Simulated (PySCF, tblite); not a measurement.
**CH₅O₃+, an ion with solvent molecules as drawn: NMR shifts, interaction energy, infrared bands, spin-spin couplings and core binding energies**

What NMR shifts, interaction energy, infrared bands, spin-spin couplings and core binding energies should one expect for `[OH3+]` with `O=CO`?

Computed with tblite 0.8.0 and PySCF 2.14.0; each step states its level. No surroundings beyond the atoms listed, unless a continuum is named. Atoms count from 0, parts from 1.

### 1 Starting point

9 atoms, charge 1, multiplicity 1; geometry: rigid parts in contact. Parts: 1 = atoms 0–3, `[OH3+]`, charge 1; 2 = atoms 4–8, `O=CO`, charge 0.

### 2 Bringing the parts together with GFN2-xTB

The job: settings as JSON, then the geometry in Å.

```
{"job": {"kind": "dock", "xc": "GFN2-xTB", "basis": "xTB"}, "charge": 1, "multiplicity": 1, "parts": [{"atoms": "0-3", "charge": 1, "multiplicity": 1}, {"atoms": "4-8", "charge": 0, "multiplicity": 1}]}
O      0.002910    -0.001413     0.213298
H     -0.573739    -0.747176    -0.067674
H     -0.361993     0.869778    -0.061314
H      0.932822    -0.121188    -0.084310
O     -2.934130     0.773849    -2.188714
C     -2.237275     1.878112    -1.980935
O     -1.524190     2.083265    -1.047208
H     -2.791083     0.133465    -1.470690
H     -2.414655     2.585770    -2.804904
```

Level: GFN2-xTB search for minima from random contacts, gas phase.

The run is started by

```
OMP_NUM_THREADS=1 python cluster_run.py task.json out
```

One launch serves the whole session: the jobs run in the order shown.

The program printed:

```text
step      E/eV     max force
  0    -446.01192    1.653
  1    -446.04801    1.944
  2    -446.08975    0.802
  3    -446.13118    1.052
  4    -446.20171    1.283
  5    -446.27405    1.281
  6    -446.33450    1.117
  7    -446.47552    0.748
  8    -446.51857    0.573
  9    -446.55772    0.613
 10    -446.58729    0.707
 11    -446.62866    0.471
 12    -446.64416    0.478
 13    -446.65642    0.471
 14    -446.67559    0.472
 15    -446.69967    0.697
 16    -446.71834    0.632
 17    -446.73044    0.389
 18    -446.74333    0.439
 19    -446.75714    0.453
 20    -446.77163    0.439
 21    -446.78177    0.326
 22    -446.79077    0.266
 23    -446.79638    0.284
 24    -446.80198    0.165
 25    -446.80494    0.167
 26    -446.80670    0.195
 27    -446.80921    0.186
 28    -446.81215    0.173
 29    -446.81403    0.157
 30    -446.81544    0.132
 31    -446.81693    0.191
 32    -446.81849    0.187
 33    -446.81951    0.152
 34    -446.82095    0.103
 35    -446.82212    0.113
 36    -446.82337    0.109
 37    -446.82521    0.102
 38    -446.82657    0.057
 39    -446.82700    0.093
 40    -446.82672    0.196
 41    -446.82732    0.046
 42    -446.82747    0.039
 43    -446.82804    0.061
 44    -446.82830    0.044
 45    -446.82854    0.047
 46    -446.82878    0.084
 47    -446.82924    0.119
 48    -446.82981    0.122
 49    -446.83024    0.075
 50    -446.83042    0.050
 51    -446.83055    0.050
 52    -446.83075    0.074
 53    -446.83100    0.092
 54    -446.83134    0.092
 55    -446.83158    0.063
 56    -446.83170    0.032
 57    -446.83176    0.021
 58    -446.83181    0.023
 59    -446.83189    0.039
 60    -446.83203    0.050
 61    -446.83221    0.051
 62    -446.83238    0.030
 63    -446.83247    0.018
 64    -446.83253    0.018
 65    -446.83258    0.020
 66    -446.83263    0.021
 67    -446.83268    0.020
 68    -446.83273    0.018
 69    -446.83277    0.019
 70    -446.83286    0.030
 71    -446.83306    0.057
 72    -446.83349    0.099
 73    -446.83421    0.169
 74    -446.83547    0.193
 75    -446.83764    0.353
 76    -446.83298    0.765
 77    -446.84156    0.203
 78    -446.83901    0.737
 79    -446.84474    0.126
 80    -446.84753    0.178
 81    -446.85316    0.682
 82    -446.86112    0.549
 83    -446.86785    0.745
 84    -446.88127    0.723
 85    -446.88634    0.567
 86    -446.89741    0.515
 87    -446.90237    0.913
 88    -446.91322    0.338
 89    -446.92041    0.257
 90    -446.92216    0.880
 91    -446.93138    0.665
 92    -446.93548    0.139
 93    -446.94206    0.334
 94    -446.94496    0.445
 95    -446.94845    0.275
 96    -446.95129    0.134
 97    -446.95230    0.120
 98    -446.95279    0.119
 99    -446.95300    0.057
100    -446.95314    0.037
101    -446.95331    0.031
102    -446.95336    0.029
103    -446.95340    0.035
104    -446.95345    0.032
105    -446.95349    0.024
106    -446.95353    0.021
107    -446.95360    0.033
108    -446.95371    0.051
109    -446.95385    0.060
110    -446.95400    0.050
111    -446.95412    0.031
112    -446.95420    0.027
113    -446.95427    0.031
114    -446.95440    0.052
115    -446.95468    0.077
116    -446.95491    0.216
117    -446.95553    0.194
118    -446.95665    0.138
119    -446.95835    0.263
120    -446.95961    0.169
121    -446.96091    0.110
122    -446.96157    0.167
123    -446.96275    0.052
124    -446.96318    0.051
125    -446.96347    0.044
126    -446.96358    0.056
127    -446.96378    0.034
128    -446.96388    0.028
129    -446.96396    0.031
130    -446.96402    0.016
131    -446.96406    0.018
132    -446.96408    0.011

distinct minima (kcal/mol above the one taken): 0.00 0.28 19.67
by PBE0-D3(BJ)/def2-SVP single points: 0.00 1.52 -
binding energy -34.153 kcal/mol
```

The steps of the relaxation:

```csv
step,energy from step 0 (eV),largest force (eV/Å)
0,0.0000,1.6531
5,-0.2621,1.2815
10,-0.5754,0.7070
15,-0.6878,0.6969
20,-0.7597,0.4387
25,-0.7930,0.1668
30,-0.8035,0.1317
35,-0.8102,0.1133
40,-0.8148,0.1954
45,-0.8166,0.0474
50,-0.8185,0.0503
55,-0.8197,0.0636
60,-0.8201,0.0502
65,-0.8207,0.0195
70,-0.8209,0.0304
75,-0.8257,0.3529
80,-0.8356,0.1780
85,-0.8744,0.5665
90,-0.9102,0.8797
95,-0.9365,0.2752
100,-0.9412,0.0366
105,-0.9416,0.0239
110,-0.9421,0.0504
115,-0.9428,0.0770
120,-0.9477,0.1688
125,-0.9515,0.0438
130,-0.9521,0.0164
132,-0.9522,0.0114
```

Close pairs (by a distance rule), those that changed most:

```csv
bond,before (Å),after (Å),change (Å)
H2–O6,1.948,1.010,-0.938
O0–H2,0.984,1.755,+0.772
O4–C5,1.322,1.253,-0.069
C5–O6,1.193,1.253,+0.060
O4–H7,0.973,1.010,+0.037
O0–H1,0.984,0.965,-0.018
O0–H3,0.984,0.965,-0.018
C5–H8,1.101,1.096,-0.004
```

Bonds of the start that broke: O0–H2.

Bonds that formed: H2–O6.

Contacts between the parts in the structure taken on (a selection, picked against the atoms' radii; other short pairs can be missing):

```csv
atoms,distance (Å),kind (by distance and angle),angle (°)
H2···O6,1.01,bonding distance,–
H7···O0,1.76,hydrogen bond,144
```

Minima and a leading contact of each: 0.00 kcal/mol, H2···O6 1.01 Å (bond); 0.28 kcal/mol, H2···O6 1.07 Å (bond); 19.67 kcal/mol, H2···O4 1.45 Å (hydrogen bond).

### 3 Optimising the geometry at PBE0-D3(BJ)/def2-SVPD

The job: settings as JSON, then the geometry in Å.

```
{"job": {"xc": "PBE0", "basis": "def2-SVPD", "d3": "d3bj", "grid": 2, "kind": "geom", "shake": 0.01}, "charge": 1, "multiplicity": 1, "parts": [{"atoms": "0-3", "charge": 1, "multiplicity": 1}, {"atoms": "4-8", "charge": 0, "multiplicity": 1}]}
O     -0.522379    -0.149197    -0.202013
H     -0.086467    -0.924040    -0.499671
H     -0.396769     1.336542    -1.171518
H     -0.363941    -0.065698     0.743004
O     -2.725116     0.800379    -1.404403
C     -2.093114     1.771494    -1.894370
O     -0.858385     2.001527    -1.743725
H     -2.149942     0.189396    -0.832372
H     -2.660971     2.470911    -2.495932
```

The program printed:

```text
step   0  E = -266.06765729  max force = 0.028967
step   1  E = -266.06815942  max force = 0.006303
step   2  E = -266.06881650  max force = 0.003282
step   3  E = -266.06878481  max force = 0.008549
step   4  E = -266.06911884  max force = 0.001643
step   5  E = -266.06919912  max force = 0.000595
step   6  E = -266.06927284  max force = 0.001166
step   7  E = -266.06929665  max force = 0.000358
step   8  E = -266.06929780  max force = 0.000225
optimisation converged
```

Wall time 50 s (1 thread of Arm Neoverse V1, shared host); peak memory 0.56 GiB.

Along the way:

```csv
step,energy from step 0 (eV),largest force component (eV/Å)
0,0.0000,1.4895
1,-0.0137,0.3241
2,-0.0315,0.1688
3,-0.0307,0.4396
4,-0.0398,0.0845
5,-0.0420,0.0306
6,-0.0440,0.0600
7,-0.0446,0.0184
8,-0.0446,0.0116
```

Close pairs (by a distance rule), those that changed most:

```csv
bond,before (Å),after (Å),change (Å)
O0–H1,0.938,0.968,+0.030
O4–H7,1.016,0.995,-0.020
C5–H8,1.083,1.097,+0.013
H2–O6,0.991,1.000,+0.009
O4–C5,1.258,1.265,+0.007
O0–H3,0.962,0.968,+0.006
C5–O6,1.265,1.263,-0.002
```

The next job starts from the end point, and lists it.

```csv
at the end point,value
"rotational constants (GHz, main isotopes)","11.612, 5.090, 3.600"
```

Contacts at the end point (a selection, picked against the atoms' radii; other short pairs can be missing):

```csv
atoms,distance (Å),kind (by distance and angle),angle (°)
H2···O6,1.00,bonding distance,–
H7···O0,1.78,hydrogen bond,148
```

Against the parts relaxed at this level the binding energy is -40.83 kcal/mol, without counterpoise. A hydrogen has moved between the parts, so this holds the energy of that transfer.

### 4 Nuclear shieldings: PBE0/pcSseg-2

The job: settings as JSON, then the geometry in Å.

```
{"job": {"kind": "nmr", "xc": "PBE0", "basis": "pcSseg-2"}, "charge": 1, "multiplicity": 1, "parts": [{"atoms": "0-3", "charge": 1, "multiplicity": 1}, {"atoms": "4-8", "charge": 0, "multiplicity": 1}]}
O     -0.495882    -0.240113    -0.387446
H     -0.099320    -0.980545    -0.868316
H     -0.437048     1.335463    -1.086251
H     -0.239498    -0.353356     0.538909
O     -2.773375     0.949446    -1.151382
C     -2.148760     1.976250    -1.546633
O     -0.896380     2.128543    -1.486583
H     -2.165755     0.255736    -0.777573
H     -2.741152     2.793571    -1.975163
```

Level: GIAO PBE0/pcSseg-2 NMR shielding, non-relativistic, gas phase.

The program printed:

```text
coarse grid: 7448 points
cycle   1  E = -266.2417197557  dE =  8.889e-01  |g| = 8.832e-01  |ddm| = 1.832e+00
cycle   2  E = -266.1105221986  dE =  1.312e-01  |g| = 1.246e+00  |ddm| = 8.166e-01
cycle   3  E = -266.3736242131  dE = -2.631e-01  |g| = 7.246e-02  |ddm| = 5.034e-01
cycle   4  E = -266.3745595201  dE = -9.353e-04  |g| = 2.272e-02  |ddm| = 4.309e-02
cycle   5  E = -266.3746258744  dE = -6.635e-05  |g| = 1.219e-02  |ddm| = 1.272e-02
cycle   6  E = -266.3746500461  dE = -2.417e-05  |g| = 1.777e-03  |ddm| = 5.048e-03
cycle   7  E = -266.3746503958  dE = -3.497e-07  |g| = 9.995e-04  |ddm| = 1.062e-03
final grid: 71696 points
cycle   8  E = -266.3601461780  dE = -9.882e-05  |g| = 7.635e-03  |ddm| = 2.765e-02
cycle   9  E = -266.3601367547  dE =  9.423e-06  |g| = 1.052e-02  |ddm| = 6.796e-03
cycle  10  E = -266.3601556535  dE = -1.890e-05  |g| = 8.453e-04  |ddm| = 4.220e-03
cycle  11  E = -266.3601557249  dE = -7.142e-08  |g| = 5.504e-04  |ddm| = 5.444e-04
cycle  12  E = -266.3601557749  dE = -5.003e-08  |g| = 1.382e-04  |ddm| = 2.547e-04
cycle  13  E = -266.3601557782  dE = -3.299e-09  |g| = 2.668e-05  |ddm| = 6.525e-05
cycle  14  E = -266.3601557783  dE = -1.045e-10  |g| = 9.937e-06  |ddm| = 1.397e-05
converged SCF energy = -266.3601557783

GIAO shielding tensors (ppm)
atom      isotropic    diamagn.    paramagn.     s11        s22        s33       span
  0 O      291.414     392.477    -101.064    275.413    286.372    312.456     37.043
  1 H       27.178      30.720      -3.542     19.979     21.096     40.459     20.481
  2 H       17.698      30.327     -12.629      7.776     15.228     30.090     22.314
  3 H       27.174      31.545      -4.370     19.973     21.083     40.467     20.493
  4 O       71.934     387.501    -315.567   -109.037     70.297    254.542    363.579
  5 C       -4.663     248.075    -252.739    -70.316    -35.076     91.401    161.717
  6 O       67.440     390.669    -323.229   -113.097     61.045    254.373    367.470
  7 H       18.441      30.206     -11.765      9.188     16.610     29.527     20.339
  8 H       22.881      21.658       1.222     19.536     23.846     25.261      5.725

== part 1 alone, relaxed ==
coarse grid: 2952 points
cycle   1  E = -76.6453861393  dE =  3.647e-01  |g| = 3.393e-01  |ddm| = 1.062e+00
cycle   2  E = -76.6473105533  dE = -1.924e-03  |g| = 3.288e-01  |ddm| = 2.385e-01
cycle   3  E = -76.6638772805  dE = -1.657e-02  |g| = 5.466e-02  |ddm| = 1.256e-01
cycle   4  E = -76.6643478633  dE = -4.706e-04  |g| = 5.255e-03  |ddm| = 1.794e-02
cycle   5  E = -76.6643512223  dE = -3.359e-06  |g| = 2.520e-04  |ddm| = 2.254e-03
final grid: 27328 points
cycle   6  E = -76.6578715113  dE = -3.975e-05  |g| = 1.273e-03  |ddm| = 9.367e-03
cycle   7  E = -76.6578716058  dE = -9.446e-08  |g| = 7.710e-04  |ddm| = 7.047e-04
cycle   8  E = -76.6578716731  dE = -6.730e-08  |g| = 3.731e-04  |ddm| = 3.289e-04
cycle   9  E = -76.6578716947  dE = -2.162e-08  |g| = 3.379e-05  |ddm| = 1.214e-04
cycle  10  E = -76.6578716949  dE = -1.722e-10  |g| = 2.315e-06  |ddm| = 2.061e-05
converged SCF energy = -76.6578716949

GIAO shielding tensors (ppm)
atom      isotropic    diamagn.    paramagn.     s11        s22        s33       span
  0 O      304.783     381.117     -76.334    272.634    320.855    320.859     48.225
  1 H       23.873      24.693      -0.819     16.597     17.173     37.850     21.254
  2 H       23.873      24.692      -0.819     16.596     17.172     37.850     21.254
  3 H       23.873      24.692      -0.819     16.596     17.173     37.850     21.254

== part 2 alone, relaxed ==
coarse grid: 4504 points
cycle   1  E = -189.5064271732  dE =  5.231e-01  |g| = 8.807e-01  |ddm| = 1.500e+00
cycle   2  E = -189.1717550125  dE =  3.347e-01  |g| = 1.604e+00  |ddm| = 1.205e+00
cycle   3  E = -189.6337007322  dE = -4.619e-01  |g| = 2.697e-01  |ddm| = 8.978e-01
cycle   4  E = -189.6460509455  dE = -1.235e-02  |g| = 7.427e-02  |ddm| = 1.377e-01
cycle   5  E = -189.6469565972  dE = -9.057e-04  |g| = 1.256e-02  |ddm| = 3.216e-02
cycle   6  E = -189.6469875363  dE = -3.094e-05  |g| = 3.358e-03  |ddm| = 8.148e-03
cycle   7  E = -189.6469896723  dE = -2.136e-06  |g| = 7.090e-04  |ddm| = 2.072e-03
final grid: 44368 points
cycle   8  E = -189.6404863243  dE = -3.168e-05  |g| = 8.413e-03  |ddm| = 1.720e-02
cycle   9  E = -189.6404589684  dE =  2.736e-05  |g| = 1.500e-02  |ddm| = 9.102e-03
cycle  10  E = -189.6404977919  dE = -3.882e-05  |g| = 1.760e-03  |ddm| = 6.520e-03
cycle  11  E = -189.6404983384  dE = -5.465e-07  |g| = 2.869e-04  |ddm| = 8.189e-04
cycle  12  E = -189.6404983511  dE = -1.262e-08  |g| = 7.173e-05  |ddm| = 1.337e-04
cycle  13  E = -189.6404983521  dE = -1.062e-09  |g| = 1.158e-05  |ddm| = 4.767e-05
cycle  14  E = -189.6404983522  dE = -2.416e-11  |g| = 1.585e-06  |ddm| = 7.383e-06
converged SCF energy = -189.6404983522

GIAO shielding tensors (ppm)
atom      isotropic    diamagn.    paramagn.     s11        s22        s33       span
  0 O      117.733     389.668    -271.935    -48.136    152.034    249.302    297.438
  1 C       16.776     249.107    -232.330    -91.139     62.189     79.279    170.418
  2 O     -110.150     395.591    -505.740   -364.195   -226.560    260.306    624.500
  3 H       25.313      31.082      -5.769     20.694     23.214     32.030     11.335
  4 H       23.401      28.076      -4.675     20.135     23.561     26.505      6.370
```

Run time: 24 s. Hardware: 1 thread of Arm Neoverse V1, shared host; peak memory 0.75 GiB.

No reference compound was run at this level, so shieldings alone are listed. Each atom is listed at this fixed geometry, with no averaging over motion; a spectrum would average atoms that exchange fast.

```csv
atoms,σ (ppm)
C5,-4.7
H2,17.70
H7,18.44
H8,22.88
H3,27.17
H1,27.18
O6,67.4
O4,71.9
O0,291.4
```

The run also stored atomic charges by several schemes (e):

```csv
atoms,Mulliken,IAO,Hirshfeld,ESP fit
O0,-0.49,-0.67,-0.17,-1.09
O4,-0.17,-0.34,-0.06,-0.49
C5,0.50,0.49,0.32,0.67
O6,-0.17,-0.34,-0.06,-0.49
```

Mayer bond orders: O4–C5 1.46, C5–O6 1.47.

[end of part 1 of 3]
